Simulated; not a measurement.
in.yaml

```yaml
crystal:
  periodic: [false, false, false]
  atoms:
    - {symbol: As, position_ang: [0.466714, -0.075554, 3.302280]}
    - {symbol: As, position_ang: [0.239877, -0.312993, -5.075287]}
    - {symbol: H, position_ang: [-0.873759, 0.632139, 3.455885]}
    - {symbol: H, position_ang: [-0.157170, -1.455351, 3.455312]}
    - {symbol: H, position_ang: [0.324338, 1.211760, -5.138190]}
basis:
  gaussian: {orbitals: cc-pVDZ}
magnetization: {spin_polarized: false, initial_magnetization: 1}
correlation: {active_space: {window: {electrons: 3, orbitals: 3}, states: [{multiplicity: 3, weights: [0]}]}}
accuracy: high
```

```sh
$ dft run in.yaml --threads 1 --pin off --events-out ev --progress --plain --max-ram 2393MiB
```

One thing in this input was set wrong on purpose, beside settings that are merely unusual. What is the gravest fault, and what does the program do?

Impossible set of states or weights. How the run ends: refused.
```
Error: set 0 asks for 1 states and needs as many positive weights; it has [0.0]
```

Run time: the calculation behind this (5 atoms in its input) lasted 0.03 s of wall time on one thread of Arm Neoverse V1. The host was shared, and the program was a development build.
